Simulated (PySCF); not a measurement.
# NH3: NMR shifts at several levels of theory

How much do the NMR shifts of NH3 (`N`) depend on the level of theory, and what does each level cost?

Programs: PySCF 2.14.0, with density-fitted response routines of our own. Each step states its level of theory. These are calculated values for one molecule in the gas phase, unless marked as measured. Atoms are numbered from 0 throughout.

### Step 1. Starting geometry

4 atoms, charge 0, multiplicity 1; geometry from: GFN2-xTB.

Bonds of the start (Å): N0–H1 1.01, N0–H2 1.01, N0–H3 1.01.

### Step 2. NMR shieldings: X3LYP/6-31++G**

What the job is given:

```
{"job": {"kind": "nmr", "xc": "X3LYP", "basis": "6-31++G**", "pop": false}, "charge": 0, "multiplicity": 1}
N      0.005567     0.002694     0.269341
H      0.924501    -0.196064    -0.106804
H     -0.630350    -0.700539    -0.086466
H     -0.289484     0.898682    -0.098925
```

Method: GIAO X3LYP/6-31++G** NMR shielding, non-relativistic, gas phase.

Run with:

```
> OMP_NUM_THREADS=1 python probes_run.py task.json out
```

The driver reads the jobs from task.json and runs them one after another.

What it wrote:

```text
coarse grid: 2928 points
cycle   1  E = -56.5138287334  dE = -7.966e-02  |g| = 3.814e-01  |ddm| = 1.370e+00
cycle   2  E = -56.4762722075  dE =  3.756e-02  |g| = 5.567e-01  |ddm| = 6.817e-01
cycle   3  E = -56.5470966165  dE = -7.082e-02  |g| = 1.990e-02  |ddm| = 3.836e-01
cycle   4  E = -56.5471898059  dE = -9.319e-05  |g| = 2.293e-03  |ddm| = 2.610e-02
cycle   5  E = -56.5471908223  dE = -1.016e-06  |g| = 4.109e-04  |ddm| = 2.618e-03
final grid: 27112 points
cycle   6  E = -56.5372570676  dE = -2.750e-06  |g| = 3.971e-03  |ddm| = 5.254e-03
cycle   7  E = -56.5372531397  dE =  3.928e-06  |g| = 5.851e-03  |ddm| = 6.030e-03
cycle   8  E = -56.5372605871  dE = -7.447e-06  |g| = 5.915e-05  |ddm| = 3.545e-03
cycle   9  E = -56.5372605880  dE = -8.734e-10  |g| = 1.661e-05  |ddm| = 6.389e-05
converged SCF energy = -56.5372605880

GIAO shielding tensors (ppm)
atom      isotropic    diamagn.    paramagn.     s11        s22        s33       span
  0 N      270.435     318.586     -48.151    240.686    285.300    285.319     44.633
  1 H       31.746      30.657       1.089     26.212     27.016     42.011     15.798
  2 H       31.743      30.657       1.086     26.210     27.012     42.006     15.796
  3 H       31.744      30.657       1.087     26.211     27.013     42.008     15.796
```

Run time: 0.4 s. Hardware: 1 thread, shared host.

Shifts follow as δ = σ(reference) − σ, with reference shieldings (ppm) from runs at the same level and on the same kind of geometry: 1H TMS 31.95, 15N NH3 270.4. The references are single molecules in the gas phase, so shifts against H2O, NH3, PH3, H3PO4 or CFCl3 are not on the usual liquid scales and can be off by tens of ppm. This molecule is itself the reference for 15N, where its shift is zero by definition. Atoms listed in one row are averaged.

| atoms | environment | σ (ppm) | δ (ppm) |
| --- | --- | --- | --- |
| H1, H2, H3 | hydrogen on a nitrogen | 31.74 | 0.21 |
| N0 | nitrogen bonded to 3 H | 270.4 | 0.0 |

### Step 3. Shielding tensors: PW91/6-31++G**

What the job is given:

```
{"job": {"kind": "nmr", "xc": "PW91", "basis": "6-31++G**", "pop": false}, "charge": 0, "multiplicity": 1}
N      0.005567     0.002694     0.269341
H      0.924501    -0.196064    -0.106804
H     -0.630350    -0.700539    -0.086466
H     -0.289484     0.898682    -0.098925
```

Level: GIAO PW91/6-31++G** NMR shielding, non-relativistic, gas phase.

What it wrote:

```text
coarse grid: 2928 points
cycle   1  E = -56.5003523797  dE = -5.091e-02  |g| = 4.675e-01  |ddm| = 1.380e+00
cycle   2  E = -56.3444541564  dE =  1.559e-01  |g| = 9.191e-01  |ddm| = 1.021e+00
cycle   3  E = -56.5507425040  dE = -2.063e-01  |g| = 2.691e-02  |ddm| = 6.952e-01
cycle   4  E = -56.5509343723  dE = -1.919e-04  |g| = 5.759e-03  |ddm| = 3.389e-02
cycle   5  E = -56.5509416528  dE = -7.280e-06  |g| = 8.232e-04  |ddm| = 1.030e-02
final grid: 27112 points
cycle   6  E = -56.5370603405  dE = -2.218e-06  |g| = 7.512e-03  |ddm| = 9.703e-03
cycle   7  E = -56.5370292490  dE =  3.109e-05  |g| = 1.398e-02  |ddm| = 1.333e-02
cycle   8  E = -56.5370726802  dE = -4.343e-05  |g| = 2.468e-04  |ddm| = 8.946e-03
cycle   9  E = -56.5370726941  dE = -1.392e-08  |g| = 1.543e-05  |ddm| = 4.013e-04
cycle  10  E = -56.5370726941  dE = -6.288e-11  |g| = 1.695e-06  |ddm| = 1.780e-05
converged SCF energy = -56.5370726941

GIAO shielding tensors (ppm)
atom      isotropic    diamagn.    paramagn.     s11        s22        s33       span
  0 N      271.610     319.122     -47.513    239.982    287.415    287.433     47.451
  1 H       31.781      30.713       1.068     26.331     27.033     41.978     15.646
  2 H       31.778      30.713       1.065     26.329     27.030     41.973     15.644
  3 H       31.778      30.712       1.066     26.330     27.031     41.974     15.644
```

Run time: 0.4 s. Hardware: 1 thread, shared host.

This run: δ N0 0.0, H1 0.01 ppm (means over like atoms).

### Step 4. NMR shieldings: HF/def2-SVPD

What the job is given:

```
{"job": {"kind": "nmr", "xc": "HF", "basis": "def2-SVPD", "pop": false}, "charge": 0, "multiplicity": 1}
N      0.005567     0.002694     0.269341
H      0.924501    -0.196064    -0.106804
H     -0.630350    -0.700539    -0.086466
H     -0.289484     0.898682    -0.098925
```

With the program's defaults for keys left out, this is: GIAO HF/def2-SVPD NMR shielding, non-relativistic, gas phase.

What it wrote:

```text
final grid: 27112 points
cycle   1  E = -56.1445075138  dE = -1.601e-01  |g| = 2.215e-01  |ddm| = 1.737e+00
cycle   2  E = -56.1561827015  dE = -1.168e-02  |g| = 7.001e-02  |ddm| = 3.759e-01
cycle   3  E = -56.1572708178  dE = -1.088e-03  |g| = 2.312e-02  |ddm| = 8.032e-02
cycle   4  E = -56.1574233641  dE = -1.525e-04  |g| = 4.866e-03  |ddm| = 3.523e-02
cycle   5  E = -56.1574360978  dE = -1.273e-05  |g| = 1.038e-03  |ddm| = 1.136e-02
cycle   6  E = -56.1574372248  dE = -1.127e-06  |g| = 2.485e-04  |ddm| = 5.950e-03
cycle   7  E = -56.1574372929  dE = -6.807e-08  |g| = 3.704e-05  |ddm| = 1.668e-03
cycle   8  E = -56.1574372941  dE = -1.140e-09  |g| = 4.154e-06  |ddm| = 9.929e-05
cycle   9  E = -56.1574372941  dE = -9.322e-12  |g| = 5.222e-07  |ddm| = 5.151e-05
converged SCF energy = -56.1574372941

GIAO shielding tensors (ppm)
atom      isotropic    diamagn.    paramagn.     s11        s22        s33       span
  0 N      268.119     301.582     -33.463    242.758    280.789    280.811     38.053
  1 H       31.742      30.332       1.410     25.980     27.072     42.174     16.194
  2 H       31.739      30.333       1.406     25.978     27.069     42.170     16.192
  3 H       31.740      30.333       1.407     25.979     27.069     42.171     16.192
```

Run time: 0.1 s. Hardware: 1 thread, shared host.

Key values: δ N0 0.0, H1 0.63 ppm (means over like atoms).

### Step 5. NMR shieldings: LDA/def2-SVPD

What the job is given:

```
{"job": {"kind": "nmr", "xc": "LDA", "basis": "def2-SVPD", "pop": false}, "charge": 0, "multiplicity": 1}
N      0.005567     0.002694     0.269341
H      0.924501    -0.196064    -0.106804
H     -0.630350    -0.700539    -0.086466
H     -0.289484     0.898682    -0.098925
```

With the program's defaults for keys left out, this is: GIAO LDA/def2-SVPD NMR shielding, non-relativistic, gas phase.

What it wrote:

```text
coarse grid: 2928 points
cycle   1  E = -55.9854670902  dE = -6.229e-02  |g| = 4.523e-01  |ddm| = 1.874e+00
cycle   2  E = -55.8506329256  dE =  1.348e-01  |g| = 8.863e-01  |ddm| = 1.636e+00
cycle   3  E = -56.0328762085  dE = -1.822e-01  |g| = 1.620e-02  |ddm| = 9.576e-01
cycle   4  E = -56.0329402525  dE = -6.404e-05  |g| = 5.442e-03  |ddm| = 2.600e-02
cycle   5  E = -56.0329468101  dE = -6.558e-06  |g| = 7.981e-04  |ddm| = 6.120e-03
final grid: 27112 points
cycle   6  E = -56.0411632145  dE = -9.305e-06  |g| = 2.541e-03  |ddm| = 1.330e-02
cycle   7  E = -56.0411599912  dE =  3.223e-06  |g| = 4.639e-03  |ddm| = 6.248e-03
cycle   8  E = -56.0411645828  dE = -4.592e-06  |g| = 1.993e-04  |ddm| = 5.124e-03
cycle   9  E = -56.0411645914  dE = -8.636e-09  |g| = 2.032e-05  |ddm| = 3.802e-04
cycle  10  E = -56.0411645915  dE = -1.173e-10  |g| = 1.586e-06  |ddm| = 2.438e-05
converged SCF energy = -56.0411645915

GIAO shielding tensors (ppm)
atom      isotropic    diamagn.    paramagn.     s11        s22        s33       span
  0 N      273.844     292.732     -18.888    243.092    289.212    289.227     46.135
  1 H       31.491      28.997       2.494     25.956     26.770     41.747     15.791
  2 H       31.488      28.996       2.492     25.954     26.767     41.743     15.788
  3 H       31.489      28.997       2.492     25.955     26.767     41.744     15.789
```

It took 0.3 s on 1 thread, shared host.

This run: δ N0 0.0, H1 -0.10 ppm (means over like atoms).

### Step 6. Nuclear shieldings: PBE/def2-SVPD

What the job is given:

```
{"job": {"kind": "nmr", "xc": "PBE", "basis": "def2-SVPD", "pop": false}, "charge": 0, "multiplicity": 1}
N      0.005567     0.002694     0.269341
H      0.924501    -0.196064    -0.106804
H     -0.630350    -0.700539    -0.086466
H     -0.289484     0.898682    -0.098925
```

Method: GIAO PBE/def2-SVPD NMR shielding, non-relativistic, gas phase.

What it wrote:

```text
coarse grid: 2928 points
cycle   1  E = -56.3997585639  dE = -6.155e-02  |g| = 4.438e-01  |ddm| = 1.863e+00
cycle   2  E = -56.2747045853  dE =  1.251e-01  |g| = 8.515e-01  |ddm| = 1.442e+00
cycle   3  E = -56.4453438510  dE = -1.706e-01  |g| = 1.602e-02  |ddm| = 8.339e-01
cycle   4  E = -56.4454052564  dE = -6.141e-05  |g| = 5.040e-03  |ddm| = 1.681e-02
cycle   5  E = -56.4454109111  dE = -5.655e-06  |g| = 6.352e-04  |ddm| = 4.712e-03
final grid: 27112 points
cycle   6  E = -56.4480768382  dE =  2.078e-07  |g| = 8.924e-03  |ddm| = 2.258e-02
cycle   7  E = -56.4480352274  dE =  4.161e-05  |g| = 1.644e-02  |ddm| = 2.479e-02
cycle   8  E = -56.4480939467  dE = -5.872e-05  |g| = 2.305e-04  |ddm| = 1.741e-02
cycle   9  E = -56.4480939587  dE = -1.202e-08  |g| = 1.792e-05  |ddm| = 3.786e-04
cycle  10  E = -56.4480939588  dE = -9.412e-11  |g| = 1.405e-06  |ddm| = 3.382e-05
converged SCF energy = -56.4480939588

GIAO shielding tensors (ppm)
atom      isotropic    diamagn.    paramagn.     s11        s22        s33       span
  0 N      268.305     294.822     -26.517    237.912    283.494    283.510     45.599
  1 H       31.848      29.765       2.082     26.467     27.438     41.637     15.170
  2 H       31.844      29.765       2.079     26.466     27.435     41.633     15.167
  3 H       31.845      29.766       2.080     26.466     27.435     41.634     15.168
```

It took 0.5 s on 1 thread, shared host.

In short: δ N0 0.0, H1 -0.07 ppm (means over like atoms).

### Step 7. Shielding tensors: BLYP/def2-SVPD

What the job is given:

```
{"job": {"kind": "nmr", "xc": "BLYP", "basis": "def2-SVPD", "pop": false}, "charge": 0, "multiplicity": 1}
N      0.005567     0.002694     0.269341
H      0.924501    -0.196064    -0.106804
H     -0.630350    -0.700539    -0.086466
H     -0.289484     0.898682    -0.098925
```

Level: GIAO BLYP/def2-SVPD NMR shielding, non-relativistic, gas phase.

What it wrote:

```text
coarse grid: 2928 points
cycle   1  E = -56.4431249898  dE = -5.462e-02  |g| = 4.618e-01  |ddm| = 1.951e+00
cycle   2  E = -56.2926990557  dE =  1.504e-01  |g| = 9.172e-01  |ddm| = 1.486e+00
cycle   3  E = -56.4923405962  dE = -1.996e-01  |g| = 1.755e-02  |ddm| = 8.740e-01
cycle   4  E = -56.4924198985  dE = -7.930e-05  |g| = 5.375e-03  |ddm| = 2.141e-02
cycle   5  E = -56.4924263963  dE = -6.498e-06  |g| = 7.591e-04  |ddm| = 4.767e-03
final grid: 27112 points
cycle   6  E = -56.4963554349  dE = -6.843e-06  |g| = 5.473e-03  |ddm| = 2.694e-02
cycle   7  E = -56.4963384065  dE =  1.703e-05  |g| = 1.039e-02  |ddm| = 1.532e-02
cycle   8  E = -56.4963618459  dE = -2.344e-05  |g| = 1.719e-04  |ddm| = 1.140e-02
cycle   9  E = -56.4963618526  dE = -6.735e-09  |g| = 1.795e-05  |ddm| = 3.447e-04
cycle  10  E = -56.4963618527  dE = -9.300e-11  |g| = 2.184e-06  |ddm| = 2.829e-05
converged SCF energy = -56.4963618527

GIAO shielding tensors (ppm)
atom      isotropic    diamagn.    paramagn.     s11        s22        s33       span
  0 N      265.434     290.078     -24.644    234.815    280.735    280.752     45.937
  1 H       31.904      29.549       2.355     26.612     27.623     41.478     14.866
  2 H       31.901      29.548       2.353     26.610     27.620     41.474     14.863
  3 H       31.902      29.549       2.353     26.611     27.620     41.475     14.864
```

Wall time 0.5 s (1 thread, shared host).

This run: δ N0 0.0, H1 0.04 ppm (means over like atoms).

(Part 1 of 2 ends here.)
